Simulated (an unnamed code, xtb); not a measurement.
Bond length: GFN2-xTB against PBE0-D3(BJ) for 10 species with C–C bonds (Å; each level at its own relaxed geometries; xtb for GFN2-xTB; the unnamed code for the rest; where no basis is named, def2-TZVP; DFT functionals carry a dispersion term only where D3 is named).

```json
[
 {"species": "C2H7FSi (SMILES CC[SiH2]F), singlet", "quantity": "mean C–C bond", "GFN2-xTB": "1.528"},
 {"species": "ethanethiol (SMILES CCS), singlet", "quantity": "mean C–C bond", "GFN2-xTB": "1.516"},
 {"species": "isopropylamine (SMILES CC(C)N), singlet", "quantity": "mean C–C bond", "GFN2-xTB": "1.527"},
 {"species": "C3H3N (SMILES C#CN=C), singlet", "quantity": "mean C–C bond", "GFN2-xTB": "1.206"},
 {"species": "C3H6F2 (SMILES C[C@@H](F)CF), singlet", "quantity": "mean C–C bond", "GFN2-xTB": "1.524"},
 {"species": "C3H6O (SMILES CCC=O), singlet", "quantity": "mean C–C bond", "GFN2-xTB": "1.512"},
 {"species": "[C2H8N]+ (SMILES CC[NH3+]), singlet", "quantity": "mean C–C bond", "GFN2-xTB": "1.514"},
 {"species": "hexafluoroethane (SMILES FC(F)(F)C(F)(F)F), singlet", "quantity": "mean C–C bond", "GFN2-xTB": "1.559"},
 {"species": "C2H9ClSi2 (SMILES C[C@@H]([SiH3])[SiH2]Cl), singlet", "quantity": "mean C–C bond", "GFN2-xTB": "1.532"},
 {"species": "C2F4 (SMILES FC(F)=C(F)F), singlet", "quantity": "mean C–C bond", "GFN2-xTB": "1.329"}
]
```

**Question.** In which direction, and by how much, should these GFN2-xTB values differ from PBE0-D3(BJ)?

**Answer.** Over these rows GFN2-xTB lies above PBE0-D3(BJ) in 9 and below it in 1. Mean signed difference +0.006 Å (median +0.007), mean absolute 0.007 Å. Range: -0.003 (C2H9ClSi2 (SMILES C[C@@H]([SiH3])[SiH2]Cl), singlet) to +0.018 (C3H6F2 (SMILES C[C@@H](F)CF), singlet); nearest: C2H7FSi (SMILES CC[SiH2]F), singlet; C3H3N (SMILES C#CN=C), singlet.

```csv
species,quantity,GFN2-xTB,PBE0-D3(BJ),GFN2-xTB − PBE0-D3(BJ)
"C2H9ClSi2 (SMILES C[C@@H]([SiH3])[SiH2]Cl), singlet",mean C–C bond,1.532,1.535,-0.003
"C2H7FSi (SMILES CC[SiH2]F), singlet",mean C–C bond,1.528,1.527,+0.001
"C3H3N (SMILES C#CN=C), singlet",mean C–C bond,1.206,1.205,+0.001
"ethanethiol (SMILES CCS), singlet",mean C–C bond,1.516,1.514,+0.002
"C3H6O (SMILES CCC=O), singlet",mean C–C bond,1.512,1.506,+0.006
"[C2H8N]+ (SMILES CC[NH3+]), singlet",mean C–C bond,1.514,1.506,+0.008
"isopropylamine (SMILES CC(C)N), singlet",mean C–C bond,1.527,1.517,+0.009
"C2F4 (SMILES FC(F)=C(F)F), singlet",mean C–C bond,1.329,1.320,+0.009
"hexafluoroethane (SMILES FC(F)(F)C(F)(F)F), singlet",mean C–C bond,1.559,1.549,+0.010
"C3H6F2 (SMILES C[C@@H](F)CF), singlet",mean C–C bond,1.524,1.507,+0.018
```

PBE0-D3(BJ) is itself an approximate functional, so these are differences between two approximations. How the rows were picked: each rests on the lowest structure that PBE0-D3(BJ) found for a species, here main-group singlets alone whose bonds of this kind lie within 0.06 Å of each other, and only if it has the bonds drawn (isomer and cluster sets apart). 13 such values of this class stand on points that pass the checks (modes over 15 cm⁻¹, clear bonding, no singlet with degenerate open orbitals and, where defined, T1 under 0.022 for singlets or 0.03 for open shells and <S²> within 0.1 of the pure value); species with a large T1 in CCSD(T) are not taken. For 11 of them GFN2-xTB reaches like points (same bonds, angles within 12°, torsions within 30°, angle sums at three-coordinate atoms within 8°) that pass too; the other 2 are left out, so the spread may be understated. These 10, one a species, are a random draw from those not tabulated elsewhere. Differences are taken before rounding.
